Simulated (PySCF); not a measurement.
One ligand changed at a time: Pt(CO)3L. Isolated molecules, 0 K electronic values unless said otherwise. One relaxed conformer stands for each flexible species; it need not be the lowest. Multiplicities are imposed; where one is given, others were not computed. Strings in code marks are SMILES.

Calculation: B3LYP-D3(BJ)/def2-TZVP // TPSS-D3(BJ)/def2-SVP (PySCF). All candidates: neutral, multiplicity 1. B3LYP has the VWN-RPA correlation part, as in Gaussian. 

```yaml
dipole_moment: 0.75 D
LUMO: -2.34 eV
HOMO: -7.21 eV
```

Which member has these values?
(A) `[C-]#[S+]`
(B) `C=C`
(C) [Pt(CO)3(C2H4)]
(D) [Pt(CO)3(CS)]

D, [Pt(CO)3(CS)]. The others give `C=C`: 0.00 D, -0.22 eV, -7.61 eV; [Pt(CO)3(C2H4)]: 2.74 D, -1.74 eV, -6.90 eV; `[C-]#[S+]`: 1.86 D, -2.63 eV, -8.69 eV
